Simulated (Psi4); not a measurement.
**CH2 (SMILES [CH2]): UM06-2X/cc-pCVTZ (sweep point 4)**

What is the vertical ionisation energy of CH2 at UM06-2X/cc-pCVTZ (sweep point 4)? 

The calculation is run with Psi4 1.11.

## Step 1: The system as given

The species is CH2 (3 atoms), typed as a triplet with charge 0. As SMILES, `[CH2]`. The coordinates come from a GFN2-xTB relaxation.

Bond lengths: C1–H2 1.062 Å, C1–H3 1.062 Å. Angles: H2–C1–H3 135.1°.

## Step 2: A single-point energy at UM06-2X/cc-pCVTZ (sweep point 4)

File job.inp:

```
memory 1600 MB

molecule geom {
  0 3
  C      0.161210    -0.206190     0.067950
  H      0.548430     0.731710     0.380840
  H     -0.709640    -0.525520    -0.448790
  units angstrom
  symmetry c1
}

set globals {
  basis                cc-pCVTZ
  reference            uks
  puream               true
  scf_type             pk
  dft_radial_points    99
  dft_spherical_points 590
  maxiter              150
}

e, wfn = energy('m06-2x', return_wfn=True)
print_variables()
```

The run is started by

```console
$ psi4 -i job.inp -o job.out -n 1
```

job.out:

```text
Psi4 1.11 release

   => Loading Basis Set <=

    Name: CC-PCVTZ
    Role: ORBITAL
    Keyword: BASIS

         ---------------------------------------------------------
                                   SCF
                              UKS Reference
                        1 Threads,   1525 MiB Core
         ---------------------------------------------------------

  ==> Geometry <==

    Molecular point group: c1
    Full point group: Cs

    Geometry (in Angstrom), charge = 0, multiplicity = 3:

       Center              X                  Y                   Z               Mass
    ------------   -----------------  -----------------  -----------------  -----------------
         C            0.037520246791    -0.044664643198    -0.000000000000    12.000000000000
         H            0.527933020138     0.897137460345     0.000000000000     1.007825032230
         H           -0.974680170778    -0.365323205651     0.000000000000     1.007825032230

  Running in c1 symmetry.

  Rotational constants: A =     59.37363  B =      8.68549  C =      7.57707 [cm^-1]
  Rotational constants: A = 1779976.54406  B = 260384.34011  C = 227154.92217 [MHz]
  Nuclear repulsion =    6.250127112822976

  Charge       = 0
  Multiplicity = 3
  Electrons    = 8
  Nalpha       = 5
  Nbeta        = 3

  ==> Algorithm <==

[... 66 lines left out ...]
    Weights Tolerance      =       1.00E-15
[... 50 lines left out ...]
   @UKS iter   1:   -39.11170461960696   -5.26805e-01   3.78770e-03 ADIIS/DIIS
[... 2 lines left out ...]
   @UKS iter   4:   -39.14603906337695   -2.25909e-04   5.54055e-05 DIIS
[... 2 lines left out ...]
   @UKS iter   7:   -39.14605720703391   -4.26536e-08   5.03206e-07 DIIS
[... 10 lines left out ...]
   @S^2 Expected:                2.000000000E+00
[... 2 lines left out ...]
   @S   Observed:                1.000000000E+00
[... 40 lines left out ...]
    Nuclear Repulsion Energy =              6.2501271128229758
[... 2 lines left out ...]
    DFT Exchange-Correlation Energy =      -2.9127559067193540
[... 2 lines left out ...]
    Total Energy =                        -39.1460572070339055
[... 25 lines left out ...]
 Dipole Z            :         -0.0000000            0.0000000           -0.0000000
[... 2 lines left out ...]
 ------------------------------------------------------------------------------------

	total time  =          6 seconds =       0.10 minutes

  Variable Map:
  ----------------------------------------------------------------------------
  "CURRENT ENERGY"              =>     -39.146057207034
  "CURRENT REFERENCE ENERGY"    =>     -39.146057207034
  "DD SOLVATION ENERGY"         =>       0.000000000000
  "DFT FUNCTIONAL TOTAL ENERGY" =>     -39.146057207034
  "DFT TOTAL ENERGY"            =>     -39.146057207034
  "DFT VV10 ENERGY"             =>       0.000000000000
  "DFT XC ENERGY"               =>      -2.912755906719
  "GRID ELECTRONS ALPHA"        =>       4.999999995879
  "GRID ELECTRONS BETA"         =>       2.999999996149
  "GRID ELECTRONS TOTAL"        =>       7.999999992027
  "NUCLEAR REPULSION ENERGY"    =>       6.250127112823
  "ONE-ELECTRON ENERGY"         =>     -64.126590546588
  "PCM POLARIZATION ENERGY"     =>       0.000000000000
  "PE ENERGY"                   =>       0.000000000000
  "SCF ITERATION ENERGY"        =>     -39.146057207034
  "SCF ITERATIONS"              =>       7.000000000000
  "SCF TOTAL ENERGY"            =>     -39.146057207034
  "TWO-ELECTRON ENERGY"         =>      21.643162133451
  "XC GRID RADIAL POINTS"       =>      99.000000000000
  "XC GRID SPHERICAL POINTS"    =>     590.000000000000
  "XC GRID TOTAL POINTS"        =>  169539.000000000000

  Array Variable Map:
  ----------------------------------------------------------------------------
  "CURRENT DIPOLE"              =>      -0.150030334594 ... -0.000000000000 1 by 3
  "SCF DIPOLE"                  =>      -0.150030334594 ... -0.000000000000 1 by 3
  "SCF TOTAL ENERGIES"          =>     -38.584899576430 ... -39.146057207034 1 by 8

    Psi4 run time: 0:00:06.17
```

It took 7.2 s on 1 thread of Intel Xeon 6975P-C (Granite Rapids), shared host; peak memory 1 GiB.

## Step 3: The doublet cation at the same level

File job.inp:

```
memory 1600 MB

molecule m {
  1 2
  C      0.161210    -0.206190     0.067950
  H      0.548430     0.731710     0.380840
  H     -0.709640    -0.525520    -0.448790
  symmetry c1
}

set reference uks
set puream true
set scf_type pk
set dft_radial_points 99
set dft_spherical_points 590
set maxiter 150

result, w = energy('m06-2x/cc-pCVTZ', return_wfn=True)
```

The run is started by

```console
$ psi4 -i job.inp -o job.out -n 1
```

job.out (excerpt; [...] marks lines left out):

```text
[...]
  Running in c1 symmetry.
[...]
  Nuclear repulsion =    6.250127112822976
[...]
  Multiplicity = 2
[...]
  Nalpha       = 4
  Nbeta        = 3
[...]
   @UKS iter   2:   -38.76258325042065   -1.27169e-02   5.96764e-04 DIIS/ADIIS
[...]
   @UKS iter   6:   -38.76354602898844   -3.37285e-07   1.17140e-06 DIIS
[...]
   @S^2 Expected:                7.500000000E-01
[...]
  @UKS Final Energy:   -38.76354603544566
   => Energetics <=
    Nuclear Repulsion Energy =              6.2501271128229758
    One-Electron Energy =                 -60.8419957104427169
    Two-Electron Energy =                  18.5782499130625567
    DFT Exchange-Correlation Energy =      -2.7499273508884698
    Empirical Dispersion Energy =           0.0000000000000000
    VV10 Nonlocal Energy =                  0.0000000000000000
    Total Energy =                        -38.7635460354456569
[...]
 Multipole Moments:
 ------------------------------------------------------------------------------------
     Multipole            Electronic (a.u.)      Nuclear  (a.u.)        Total (a.u.)
 ------------------------------------------------------------------------------------
 L = 1.  Multiply by 2.5417464519 to convert [e a0] to [Debye]
 Dipole X            :          0.2417287           -0.4188118           -0.1770831
 Dipole Y            :         -0.2877439            0.4985596            0.2108158
 Dipole Z            :         -0.0000000            0.0000000           -0.0000000
 Magnitude           :                                                    0.2753211
[...]
```

Wall time 7.2 s (1 thread of Intel Xeon 6975P-C (Granite Rapids), shared host); peak memory 1 GiB.

## Step 4: Summary of results

At UM06-2X/cc-pCVTZ (sweep point 4):

```
                                          quantity         value
                         triplet CH2: total energy  -39.14606 Eh
                        triplet CH2: dipole moment        0.59 D
   triplet CH2: HOMO energy (highest over α and β)      -8.27 eV
    triplet CH2: LUMO energy (lowest over α and β)      -1.53 eV
                                 triplet CH2: ⟨S²⟩         2.006
                      doublet cation: total energy  -38.76355 Eh
doublet cation: HOMO energy (highest over α and β)     -20.00 eV
 doublet cation: LUMO energy (lowest over α and β)     -12.43 eV
                              doublet cation: ⟨S²⟩         0.752
vertical ionisation energy (to the doublet cation)     10.409 eV
```

**Reading.** The vertical ionisation energy comes to 10.41 eV (240 kcal/mol). The negative HOMO energy of the first species, 8.27 eV, lies 2.14 eV below that difference.
